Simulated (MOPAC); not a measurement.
# C2F2 (SMILES FC#CF) at PM6

Wanted: a geometry optimisation of C2F2. 

The results are computed with MOPAC 23.2.5.

22 further runs of the same task are left out: 22 set aside as unsound or not needed.

## Step 1: The structure to begin with

C2F2 has 4 atoms, charge 0, and is taken as a singlet. As SMILES, `FC#CF`. All atoms were displaced at random from a relaxed shape. The run starts from this shape.

Bond lengths: F1–C2 1.276 Å, C2–C3 1.185 Å, C3–F4 1.269 Å. Angles: F1–C2–C3 178.4°, C2–C3–F4 178.7°.

## Step 2: A structure relaxation at PM6

Contents of input.mop:

```
CYCLES=300 PRECISE MULLIK GNORM=0.05 DISP PM6 THREADS=1 AUX(PRECISION=6)
C2F2 charge 0

F     -0.129517     0.123083     1.844160
C     -0.022386     0.039371     0.575230
C      0.046781    -0.050800    -0.604384
F      0.148841    -0.147979    -1.865348
```

On the command line:

```
$ mopac input.mop
```

input.out:

```text
MOPAC v23.2.5
PM6 CALCULATION RESULTS

 *  PM6        - The PM6 Hamiltonian to be used
 *  PRECISE    - TIGHTER CRITERIA TO BE USED
 *  THREADS=1  - MULTI-THREADING NOT USED
 *  CYCLES=    - DO A MAXIMUM OF 300 STEPS
 *  GNORM      - EXIT WHEN GRADIENT NORM DROPS BELOW 0.050
 *  AUX        - OUTPUT AUXILIARY INFORMATION
 *  DISP       - PRINT DISPERSION AND HYDROGEN BOND ENERGIES
 *  MULLIK     - THE MULLIKEN ANALYSIS TO BE PERFORMED
CYCLES=300 PRECISE MULLIK GNORM=0.05 DISP PM6 THREADS=1 AUX(PRECISION=6)
 C2F2 charge 0

   ATOM   CHEMICAL          X               Y               Z
  NUMBER   SYMBOL      (ANGSTROMS)     (ANGSTROMS)     (ANGSTROMS)

     1       F         -0.12951700  *   0.12308300  *   1.84416000  *
     2       C         -0.02238600  *   0.03937100  *   0.57523000  *
     3       C          0.04678100  *  -0.05080000  *  -0.60438400  *
     4       F          0.14884100  *  -0.14797900  *  -1.86534800  *

          CARTESIAN COORDINATES

    NO.       ATOM           X           Y           Z

     1         F         -0.1295      0.1231      1.8442
     2         C         -0.0224      0.0394      0.5752
     3         C          0.0468     -0.0508     -0.6044
     4         F          0.1488     -0.1480     -1.8653

           Empirical Formula: C2 F2  =     4 atoms

      MOLECULAR POINT GROUP   :   D2h

      RHF CALCULATION, NO. OF DOUBLY OCCUPIED LEVELS = 11

          Geometry optimization using EF

          DIAGONAL MATRIX USED AS START HESSIAN

 CYCLE:     1 TIME:   0.004 TIME LEFT:  2.00D  GRAD.:    52.300 HEAT: -8.807874
 CYCLE:     2 TIME:   0.004 TIME LEFT:  2.00D  GRAD.:    37.779 HEAT: -8.990534
 CYCLE:     3 TIME:   0.000 TIME LEFT:  2.00D  GRAD.:     6.784 HEAT: -9.173355
 CYCLE:     4 TIME:   0.004 TIME LEFT:  2.00D  GRAD.:     4.325 HEAT: -9.181309
 CYCLE:     5 TIME:   0.000 TIME LEFT:  2.00D  GRAD.:     4.987 HEAT: -9.182873
 CYCLE:     6 TIME:   0.004 TIME LEFT:  2.00D  GRAD.:     1.629 HEAT: -9.185896
 CYCLE:     7 TIME:   0.000 TIME LEFT:  2.00D  GRAD.:     0.558 HEAT: -9.186613
 CYCLE:     8 TIME:   0.000 TIME LEFT:  2.00D  GRAD.:     0.748 HEAT: -9.187342
 CYCLE:     9 TIME:   0.000 TIME LEFT:  2.00D  GRAD.:     0.702 HEAT: -9.187852
 CYCLE:    10 TIME:   0.004 TIME LEFT:  2.00D  GRAD.:     0.329 HEAT: -9.188102
 CYCLE:    11 TIME:   0.000 TIME LEFT:  2.00D  GRAD.:     0.379 HEAT: -9.188292
 CYCLE:    12 TIME:   0.000 TIME LEFT:  2.00D  GRAD.:     0.683 HEAT: -9.188930
 CYCLE:    13 TIME:   0.004 TIME LEFT:  2.00D  GRAD.:     0.456 HEAT: -9.189155
 CYCLE:    14 TIME:   0.000 TIME LEFT:  2.00D  GRAD.:     0.139 HEAT: -9.189216
 CYCLE:    15 TIME:   0.000 TIME LEFT:  2.00D  GRAD.:     0.260 HEAT: -9.189230
 CYCLE:    16 TIME:   0.000 TIME LEFT:  2.00D  GRAD.:     0.171 HEAT: -9.189266
 CYCLE:    17 TIME:   0.004 TIME LEFT:  2.00D  GRAD.:     0.053 HEAT: -9.189297
 CYCLE:    18 TIME:   0.000 TIME LEFT:  2.00D  GRAD.:     0.384 HEAT: -9.189249
 CYCLE:    19 TIME:   0.000 TIME LEFT:  2.00D  GRAD.:     0.071 HEAT: -9.189307
 CYCLE:    20 TIME:   0.004 TIME LEFT:  2.00D  GRAD.:     0.201 HEAT: -9.189259
 CYCLE:    21 TIME:   0.000 TIME LEFT:  2.00D  GRAD.:     0.026 HEAT: -9.189308

     GRADIENT =  0.02555 IS LESS THAN CUTOFF =  0.05000

 -------------------------------------------------------------------------------
 CYCLES=300 PRECISE MULLIK GNORM=0.05 DISP PM6 THREADS=1 AUX(PRECISION=6)
 C2F2 charge 0

     GEOMETRY OPTIMISED USING EIGENVECTOR FOLLOWING (EF).
     SCF FIELD WAS ACHIEVED

                              PM6 CALCULATION

          FINAL HEAT OF FORMATION =         -9.18931 KCAL/MOL =     -38.44807 KJ/MOL

          TOTAL ENERGY            =     -27305.91312 KCAL/MOL = ELECTRONIC ENERGY + CORE-CORE REPULSION
          ENERGY OF ATOMS         =      27284.72381 KCAL/MOL
                              SUM =        -21.18931 KCAL/MOL
          DISPERSION ENERGY       =          0.00000 KCAL/MOL
                              SUM =        -21.18931 KCAL/MOL = FINAL HEAT OF FORMATION

     *    WARNING - An energy term is incorrect or missing!

     *    FINAL HEAT OF FORMATION     =     -9.18931 KCAL/MOL
     *    SUM OF CONTRIBUTIONS TO HoF =    -21.18931 KCAL/MOL
     *                     DIFFERENCE =     12.00000 KCAL/MOL

          TOTAL ENERGY            =      -1184.09646 EV
          ELECTRONIC ENERGY       =      -2306.96388 EV
          CORE-CORE REPULSION     =       1122.86741 EV
          COSMO AREA              =         82.92 SQUARE ANGSTROMS
          COSMO VOLUME            =         63.92 CUBIC ANGSTROMS

          GRADIENT NORM           =          0.02555          =       0.01278 PER ATOM
          IONIZATION POTENTIAL    =         11.534864 EV
          HOMO LUMO ENERGIES (EV) =        -11.535  0.887
          NO. OF FILLED LEVELS    =         11
          MOLECULAR WEIGHT        =         62.0188         POINT GROUP:  D*h

          MOLECULAR DIMENSIONS (Angstroms)

            Atom       Atom       Distance
            F     4    F     1     3.75507
            C     2    F     1     0.00029
            F     1    C     3     0.00002

          SCF CALCULATIONS        =         28

          WALL-CLOCK TIME         =      0.043 SECONDS
          COMPUTATION TIME        =      0.042 SECONDS

   ATOM   CHEMICAL          X               Y               Z
  NUMBER   SYMBOL      (ANGSTROMS)     (ANGSTROMS)     (ANGSTROMS)

     1       F         -0.12707223  *   0.12740648  *   1.85510288  *
     2       C         -0.03313564  *   0.03450177  *   0.58388594  *
     3       C          0.05471933  *  -0.05342474  *  -0.60860559  *
     4       F          0.14863155  *  -0.14634390  *  -1.87981671  *

                             CARTESIAN COORDINATES

   1    F       -0.127072229     0.127406483     1.855102884
   2    C       -0.033135641     0.034501769     0.583885939
   3    C        0.054719333    -0.053424736    -0.608605592
   4    F        0.148631549    -0.146343902    -1.879816710

           Empirical Formula: C2 F2  =     4 atoms

      MOLECULAR POINT GROUP   :   D*h

                  EIGENVALUES
 -44.02575 -43.70178 -27.35235 -20.97908 -18.43932 -18.43932 -18.09053 -17.74605
 -17.74605 -11.53486 -11.53486   0.88675   0.88676   1.37440   3.45150   5.61706

              NET ATOMIC CHARGES AND DIPOLE CONTRIBUTIONS

  ATOM NO.   TYPE          CHARGE      No. of ELECS.   s-Pop       p-Pop
    1          F           0.016431        6.9836     1.96560     5.01797
    2          C          -0.016432        4.0164     1.07601     2.94042
    3          C          -0.016429        4.0164     1.07601     2.94042
    4          F           0.016431        6.9836     1.96559     5.01797
 DIPOLE           X         Y         Z       TOTAL
 POINT-CHG.    -0.000    -0.000    -0.000     0.000
 HYBRID        -0.000    -0.000    -0.000     0.000
 SUM           -0.000    -0.000    -0.000     0.000

          ATOMIC ORBITAL ELECTRON POPULATIONS

     Atom    s        px        py        pz
    1  F   1.96560   1.96090   1.96101   1.09607
    2  C   1.07601   1.03348   1.03347   0.87347
    3  C   1.07601   1.03348   1.03347   0.87347
    4  F   1.96559   1.96090   1.96100   1.09607

           MULLIKEN POPULATION ANALYSIS

        MULLIKEN POPULATIONS AND CHARGES

      NO.  ATOM   POPULATION      CHARGE
        1    F     6.995732      0.004268
        2    C     4.004269     -0.004269
        3    C     4.004267     -0.004267
        4    F     6.995732      0.004268

 *                    *
 * JOB ENDED NORMALLY *
 *                    *

 TOTAL JOB TIME:             0.04 SECONDS

 == MOPAC DONE ==
```

It took 0.06 s on 1 thread of Arm Neoverse N1, shared host.

The path in brief:

| step | energy from the first frame kept (eV) | largest force (eV/Å) |
| --- | --- | --- |
| 0 | 0.0000 | 1.7403 |
| 1 | -0.0079 | 1.0032 |
| 2 | -0.0158 | 0.2211 |
| 3 | -0.0162 | 0.1182 |
| 4 | -0.0163 | 0.1689 |
| 5 | -0.0164 | 0.0584 |
| 6 | -0.0164 | 0.0182 |
| 7 | -0.0165 | 0.0244 |
| 8 | -0.0165 | 0.0249 |
| 9 | -0.0165 | 0.0098 |
| 10 | -0.0165 | 0.0126 |
| 11 | -0.0165 | 0.0252 |
| 12 | -0.0165 | 0.0162 |
| 13 | -0.0165 | 0.0034 |
| 14 | -0.0165 | 0.0094 |
| 15 | -0.0165 | 0.0061 |
| 16 | -0.0165 | 0.0015 |
| 17 | -0.0165 | 0.0142 |
| 18 | -0.0165 | 0.0026 |
| 19 | -0.0165 | 0.0074 |
| 20 | -0.0165 | 0.0008 |

After the run. Bond lengths: F1–C2 1.278 Å, C2–C3 1.199 Å, C3–F4 1.278 Å. Angles: F1–C2–C3 180.0°, C2–C3–F4 180.0°.

## Step 3: Summary of results

At PM6:

| quantity | value |
| --- | --- |
| total energy at the end | -43.51474 Eh |
| dipole moment | 0.00 D |
| HOMO energy | -11.54 eV |
| LUMO energy | 0.89 eV |
| HOMO–LUMO gap | 12.42 eV |
| heat of formation | -9.2 kcal/mol |

In words: At the final geometry: Bond lengths: F1–C2 1.278 Å, C2–C3 1.199 Å, C3–F4 1.278 Å. Angles: F1–C2–C3 180.0°, C2–C3–F4 180.0°. The optimisation took 20 steps and changed the energy by -0.017 eV.
